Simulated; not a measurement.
Input file:

```yaml
crystal:
  periodic: [false, false, false]
  atoms:
    - {symbol: C, position_ang: [0.000000, 0.000000, 0.000000]}
    - {symbol: P, position_ang: [0.000000, 0.000000, 1.549700]}
basis:
  gaussian: {orbitals: 6-31G}
total_charge: 1
magnetization: {spin_polarized: false, initial_magnetization: 2}
correlation: {active_space: {ras: {orbitals: [3, 2, 11], electrons: 8, max_holes: 3, max_particles: 3}, fixed_orbitals: true}}
```

```sh
$ dft run in.yaml --threads 1 --pin off --events-out ev --progress --plain --max-ram 2393MiB
```

Output:

```
267 factors; integrals over basis functions are off by at most 1.2e-4 eV
mean field evaluation 1: about -10284.9499 eV, gradient 1.3e1 eV
mean field evaluation 2: about -10284.9577 eV, gradient 1.3e1 eV
mean field evaluation 4: about -10286.2130 eV, gradient 2.9e0 eV
mean field evaluation 8: about -10286.5579 eV, gradient 3.6e-1 eV
mean field evaluation 16: about -10274.1946 eV, gradient 4.2e1 eV
mean field evaluation 32: about -10282.9496 eV, gradient 2.7e-4 eV
mean field evaluation 64: about -10286.5527 eV, gradient 8.7e-1 eV
mean field -10286.56389135 eV, -378.0242505236 hartree, gradient 2.3e-6 eV, S^2 2.000000; 8 other end points of the search recorded, 0 dependent functions left out
reference -10286.56389135 eV, -378.0242505236 hartree; 11, 9 occupied and 11, 13 virtual orbitals, 267 factors
state -10290.25962898 eV, -378.1600663766 hartree
Total energy: -10290.25962898 eV, -378.1600663766 hartree
```

Ran on 1 thread of AMD EPYC 7B13, shared host: 1 s wall, 0.09 GiB peak host memory.
